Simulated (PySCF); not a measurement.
**Simulated absorption spectrum**

Compound: N-methylacrylamide, C4H7NO.
SMILES: `O=C(NC)C=C`

Method: PySCF 2.14.0, density-fitted response routines, TDDFT CAM-B3LYP/def2-SVPD, vertical, gas phase, core orbitals frozen in the response. Isolated species at its PBE0-D3(BJ)/def2-SVP geometry (one conformer only). Torsions of this conformer, `[CH2:1]=[CH:2][C:3](=[O:4])[NH:5][CH3:6]`: C1–C2–C3–O4 0°, C2–C3–N5–C6 180°.

Each state is given a Gaussian of 0.5 eV full width at half maximum, with ε(max) = 2.175×10⁸ f / Δν̃ (Δν̃ the width in cm⁻¹). The width is an assumption, not a result. The curve ends short of the highest state used, and states not computed would add to its high-energy end.

| λ (nm) | ε (L mol⁻¹ cm⁻¹) |
| --- | --- |
| 165.3 | 2644 |
| 171.1 | 1417 |
| 176.9 | 2994 |
| 182.7 | 13734 |
| 188.5 | 23625 |
| 194.3 | 18000 |
| 200.1 | 9819 |
| 205.9 | 5799 |
| 211.7 | 2824 |
| 217.5 | 902 |
| 223.3 | 189 |
| 229.1 | 28 |
| 234.9 | 5 |
| 240.7 | 5 |
| 246.5 | 8 |
| 252.3 | 9 |
| 258.1 | 8 |
| 263.9 | 6 |
| 269.6 | 3 |
| 275.4 | 2 |
| 281.2 | 1 |
| 287.0 | 0 |
| 292.8 | 0 |
| 298.6 | 0 |

Q: Where are the band maxima, and which computed states make them?

A: 253 nm (4.90 eV), ε about 9.2, made up of S1 (100%); 189 nm (6.56 eV), ε about 24000, made up of S3 (98%) (ε in L mol⁻¹ cm⁻¹; maxima over ε = 5, shares over 10%). At its high-energy end, 7.50 eV, the curve is still rising (ε about 2600, from S5, S6 and S8). The states used: S1 4.90 eV (f 0.0002); S2 6.10 eV (f 0.098); S3 6.57 eV (f 0.431); S4 6.75 eV (f 0.0001); S5 7.37 eV (f 0.023); S6 7.59 eV (f 0.0070); S7 7.74 eV (f 0.0032); S8 7.78 eV (f 0.050); S9 8.05 eV (f 0.018); S10 8.10 eV (f 0.0004).

Q: What would ε be at 6.56 eV, the highest of these maxima, with half the width (0.25 eV)?

A: About 46300 L mol⁻¹ cm⁻¹ against 23700, a factor of about 1.95; a lone state at its own centre would give exactly 2.

Q: Coming from long wavelengths, where does ε first pass 100 L mol⁻¹ cm⁻¹?

A: At about 225 nm (5.50 eV), 0.60 eV above S1.

Q: On this curve, what absorbance would a 10⁻³ mol/L sample give at 254 nm over a 1 cm path?

A: 254 nm is 4.881 eV, where ε is about 9.1 L mol⁻¹ cm⁻¹, so A = ε c l ≈ 0.0091 (Beer–Lambert, with the gas-phase spectrum and the assumed width).

All these states lie below the vertical ionisation energy of 9.64 eV (ΔSCF).

The TDDFT CAM-B3LYP/def2-SVPD run behind this (13 atoms in its input) needed 2.3 min on one thread of Arm Neoverse V1, with a peak memory of 0.96 GiB. The host was shared with other jobs, which can slow a run.
